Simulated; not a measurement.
AsH, triplet: the ladder up to full CI

Geometry: that of the AsH⁻, quartet, kept fixed.

```xyz
2

As    0.0000    0.0000    0.0000
H     0.0000    0.0000    2.0518
```

Basis aug-cc-pVDZ. Correlated methods freeze the noble-gas cores and the filled d shells of p-block atoms, which leaves 6 electrons in 31 orbitals. Prefix R: restricted or restricted open-shell reference; prefix U: unrestricted. Active spaces: valence = (6e, 5o) chosen from the atoms' valence shells. No spin–orbit coupling is included, and no scalar relativity.

Full CI is exact within this basis and frozen core; it isn't the basis-set limit. The frozen core follows each run's orbitals, which can shift R against U totals by a few meV for light atoms and by up to 0.1 eV past Ca.

For open shells CISD and CISDTQ are restricted-active-space CI with the open shells as a complete middle space.

```
UHF ⟨S²⟩                          : 2.310
T1 diagnostic (RCCSD)             : 0.0351
largest doubles amplitude (RCCSD) : 0.103
```

```
   level  E − E(RHF) (eV)
    RMP2          -2.4055
   RCCSD          -3.1296
RCCSD(T)          -3.2268
```

Estimate how far full CI in aug-cc-pVDZ lies from RCCSD(T). The table doesn't fix it; the size of (T) and the diagnostics are the guide.

Full CI in aug-cc-pVDZ lies 0.71 kcal/mol below RCCSD(T), which is 31 % of the (T) step (-2.24 kcal/mol). T1 is raised, and the rest is a large part of (T).

The other levels:

| level | E − E(full CI) (kcal/mol) | share of correlation (%) | wall time |
| --- | --- | --- | --- |
| CISD | 5.36 | 92.86 | 1.1 s |
| BCCD(T) | 0.70 | 99.07 | 2.7 s |
| RCCSDT | 0.11 | 99.85 | – |
| CISDTQ | 0.05 | 99.93 | 9 s (H100) |
| RCCSDT(Q) | 0.02 | 99.98 | 6.5 s |
| RCCSDTQ | 0.00 | 100.00 | 21 s (H100) |
| CASSCF (valence space) | 52.26 | 30.43 | – |
| NEVPT2 (valence space) | 12.12 | 83.86 | 1.4 s |
| MRCISD (valence space) | 2.34 | 96.89 | – |
| MRCISD+Q (valence space) | -0.49 | 100.66 | 1.8 s |

The correlation energy at full CI, counted from RHF, is -3.257 eV. That run took 8.5 s on 2 threads of AMD EPYC 7R13 with a shared H100 80 GB, shared host over 5,037,396 determinants.

Run but not shown, since their state or frozen core can't be matched to the reference's or they repeat it: UHF, UMP2, UCCSD, UCCSD(T), UCCSDT, UCCSDT(Q), UCCSDTQ.

Times hold each run's SCF and search for its determinant on a shared host, so for small cases they say little of a method's own cost; rows without a card ran on 1 thread of AMD EPYC 7R13.

More than 5 meV below full CI, which no variational method can be: MRCISD+Q (valence space).

The full-CI state has the irrep A2 of C2v, in the program's axes (one component, if the state is degenerate).

Natural occupations of full CI about the gap: 1.951 1.857 0.990 0.990 0.126 0.012 0.012 0.012 0.012 0.011; effectively unpaired electrons, Σ n²(2−n)², 2.14.
